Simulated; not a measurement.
Two structures of CH₂OS₂, closed shell, reached by relaxing down either side of one saddle point (PBE0-D4/def2-TZVP). Energies are electronic, without zero-point energy. Computed with an electronic-structure code (basis: def2-TZVPP and def2-QZVPP); correlated methods freeze the cores. Extrapolation: Hartree–Fock as exp(−7.88 √X), correlation as X^−2.97. First:

H1  (2.008, 0.987, 0.492)
S2  (1.361, 0.791, -0.668)
C3  (-0.010, -0.020, 0.122)
S4  (-1.222, -0.506, -1.084)
O5  (-0.103, -0.210, 1.297)
H6  (-2.034, -1.042, -0.159)
(Å)

Second:

H1  (1.095, 0.411, 1.326)
S2  (1.392, 0.868, -1.177)
C3  (0.227, 0.154, -0.294)
S4  (-1.206, -0.506, -1.015)
O5  (0.262, 0.012, 1.030)
H6  (-1.771, -0.939, 0.128)
(Å)

(1) Which bonds change from the first to the second?

(2) Give the saddle point's structure and its height above each. (An estimate is asked for; the value comes from the calculation.)

The T1 diagnostic stays at or below 0.020.

## Answers

(1) CH₂OS₂ ([O][C]([SH])[SH]) → CH₂OS₂ ([OH][C]([S])[SH]); bonds formed: H1–O5; bonds broken: H1–S2.

(2) Computed: 135.1 kJ/mol above the first and 120.0 kJ/mol above the second (CCSD(T) at an estimated basis limit (MP2 extrapolated from triple and quadruple zeta, plus CCSD(T) − MP2 in triple zeta)).
```
atom    x (Å)    y (Å)    z (Å)
  H1   1.3495   0.6050   0.8176
  S2   1.4584   0.8575  -0.8020
  C3   0.1093   0.0734  -0.1357
  S4  -1.2380  -0.5201  -1.0381
  O5   0.2129  -0.0243   1.1202
  H6  -1.8922  -0.9913   0.0380
```

Labels in which every atom is bracketed show which atoms are joined, not bond orders.

For scale, one of the runs: CCSD(T)/def2-TZVPP, 174 basis functions, launched by `dft run in.yaml --threads 2 --pin off --events-out ev --progress --plain --max-ram 4352MiB`. Hardware: 2 CPU threads of an Arm Neoverse V1, shared host. Wall time 39 s; peak host memory 1.5 GiB.
